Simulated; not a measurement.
ClNa, charge -1, doublet, at the geometry of the source list (a state made from the parent by changing its charge; the spin is typed, not shown lowest) (a gas-phase anion, which may not be bound at this level), with bond 1-2 at 3.0 times its length; B3LYP/6-31G** run with an electronic-structure code.

Input for the program:
Input:
```yaml
crystal:
  periodic: [false, false, false]
  atoms:
    - {symbol: Na, position_ang: [-3.44600000, -3.04350000, -3.23650000]}
    - {symbol: Cl, position_ang: [0.68920000, 0.60870000, 0.64730000]}
basis:
  gaussian:
    orbitals: 6-31G__.json
hamiltonian:
  xc: b3lyp
total_charge: -1
magnetization: {spin_polarized: true, initial_magnetization: 1}
```
The basis file holds 6-31G** in the JSON format of the Basis Set Exchange.

Problem. What does the program print? Leave out banner, timings and long lists.

Solution. 
```
Functional definition: B3LYP
323 factors; integrals over basis functions are off by at most 5.2e-4 eV
mean field evaluation 1: about -16887.8856 eV, gradient 4.4e1 eV
mean field evaluation 2: about -16893.2213 eV, gradient 6.0e1 eV
mean field evaluation 4: about -16938.8657 eV, gradient 1.2e1 eV
mean field evaluation 8: about -16940.0799 eV, gradient 2.3e-1 eV
mean field evaluation 16: about -16940.1019 eV, gradient 8.9e-3 eV
mean field evaluation 32: about -16920.0252 eV, gradient 2.7e1 eV
mean field evaluation 64: about -16940.0774 eV, gradient 5.8e-1 eV
mean field evaluation 96: about -16920.0235 eV, gradient 2.7e1 eV
mean field evaluation 128: about -16939.8653 eV, gradient 3.7e0 eV
mean field -16940.10187150 eV, -622.5372613640 hartree, gradient 1.8e-6 eV, S^2 0.751391; 7 other end points of the search recorded, 0 dependent functions left out
reference -16940.10212549 eV, -622.5372706982 hartree; 15, 14 occupied and 23, 24 virtual orbitals, 323 factors
Total energy: -16940.10212549 eV, -622.5372706982 hartree
```
